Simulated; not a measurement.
A run for the program: R-wB97X-V/def2-TZVPPD on C2H2 (SMILES C#C) with ghost functions, monomers drawn apart or pushed together. Files ending in .json are basis or fitting sets from the Basis Set Exchange.

Input:
```yaml
crystal:
  periodic: [false, false, false]
  atoms:
    - {symbol: C, position_ang: [0.44855402, 0.04749817, -0.63770742]}
    - {symbol: C, position_ang: [-0.22974511, -0.02318858, 0.34725695]}
    - {symbol: H, position_ang: [1.04223418, 0.10927091, -1.51685729]}
    - {symbol: H, position_ang: [-0.81984812, -0.08466592, 1.23547585]}
basis:
  gaussian:
    orbitals: def2-TZVPPD.json
    ghost_atoms:
      - {symbol: C, position_ang: [0.34216221, 0.05626591, 3.50552372]}
      - {symbol: O, position_ang: [-0.82483285, -0.07614945, 3.25201251]}
      - {symbol: H, position_ang: [1.10553273, 0.13871950, 2.70974223]}
      - {symbol: H, position_ang: [0.70766651, 0.10197710, 4.54786214]}
hamiltonian:
  xc: {name: wB97X-V}
scf: {lower_state_search: off}
```

Program output:

```
WARN dft: RAYON_NUM_THREADS=1 ignored (pool sized by the plan → 1); use --threads N
Functional definition: wB97X-V
these checks for a lower state are left out or cut short: stability, starts, cluster_reference, orbital_swaps, neighbouring_geometries, increment
integrals: 0.12 GiB planned
908 factors; their error is unknown
integrals: 0.16 GiB planned
294 factors; integrals over basis functions are off by at most 4.0e-5 eV
mean field: 1.15 GiB planned
mean field evaluation 1: about -2102.2740 eV, gradient 3.0e1 eV
mean field evaluation 2: about -2103.6799 eV, gradient 1.7e1 eV
mean field evaluation 4: about -2104.3306 eV, gradient 1.7e-1 eV
mean field evaluation 8: about -2104.3286 eV, gradient 4.0e-1 eV
mean field evaluation 16: about -2104.3288 eV, gradient 2.9e-6 eV
mean field -2104.32877233 eV, -77.3326560180 hartree, gradient 3.0e-6 eV, S^2 0.000000; 0 other end points of the search recorded, 0 dependent functions left out
reference -2104.32877068 eV, -77.3326559573 hartree; 7, 7 occupied and 212, 212 virtual orbitals, 908 factors
Total energy: -2104.32877068 eV, -77.3326559573 hartree
Checks for a lower state left out: stability, starts, cluster_reference, orbital_swaps, neighbouring_geometries, increment
```

The calculation finished and met its thresholds.

Cost: around 7 core-seconds (rough).
